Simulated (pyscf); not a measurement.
Routes from HO–SiH: (SMILES O[SiH]) [singlet] + HF (SMILES F)

Candidate steps break at most two bonds and form at most two, except row 2, whose saddle came from a search on another pair of reactants and breaks three (O–H, Si–H and H–F). Each was searched with GFN2-xTB (tblite) first. Single points on ωB97X-D3(BJ)/def2-SVP structures (PySCF, gas phase). Energies: ωB97M-D3(BJ)/def2-TZVP, eV, from the separated reactants, singlet surface; ΔG‡ with ideal gas, 1 atm, RRHO with modes under 100 cm⁻¹ raised to 100, one conformer, R ln 2 for chiral ones without a mode under 150 cm⁻¹.

| products | type | ΔE‡ | ΔE | ΔG‡ 298 K | ΔG‡ 900 K | ν‡ (cm⁻¹) |
|---|---|---|---|---|---|---|
| HO–Si:–F [singlet] + H₂ | four-centre exchange | 0.08 | -1.99 | 0.43 | 1.28 | 963i |
| O=Si: [singlet] + H₂ + HF | multi-bond step | 0.63 | +0.23 | 0.94 | 1.84 | 1443i |
| HO–SiH: [singlet] + HF | four-centre exchange | 1.52 | 0.00 | 1.82 | 2.64 | 2121i |
| O=SiH–F + H₂ | concerted two-bond exchange | 2.68 | -1.30 | 2.91 | 3.77 | 1360i |

Row 1: On the reactant side the descent ends in a complex, 0.18 eV under the separated species and 0.28 eV under the saddle at ωB97X-D3(BJ)/def2-TZVP. Row 2: On the reactant side the descent ends in a complex, 0.29 eV under the separated species and 0.97 eV under the saddle at ωB97X-D3(BJ)/def2-TZVP. On the product side the descent ends in a bound adduct, 0.52 eV under the separated species and 0.87 eV under the saddle at ωB97X-D3(BJ)/def2-TZVP. Row 3 (the hydrogens of O–H and H–F trade places, so products equal reactants): On the reactant side the descent ends in a complex, 0.34 eV under the separated species and 1.89 eV under the saddle at ωB97X-D3(BJ)/def2-TZVP. On the product side the descent ends in a bound adduct, 0.36 eV under the separated species and 1.91 eV under the saddle at ωB97X-D3(BJ)/def2-TZVP. Row 4: On the reactant side the descent ends in a complex, 0.20 eV under the separated species and 2.97 eV under the saddle at ωB97X-D3(BJ)/def2-TZVP. 

Plain bond fissions and candidates not yet searched are not listed, and one of them may be faster. Each barrier is that of the saddle found; lower ones may exist. A restricted solution here is unstable towards spin polarisation, so biradical character is likely and single-reference numbers are less safe.
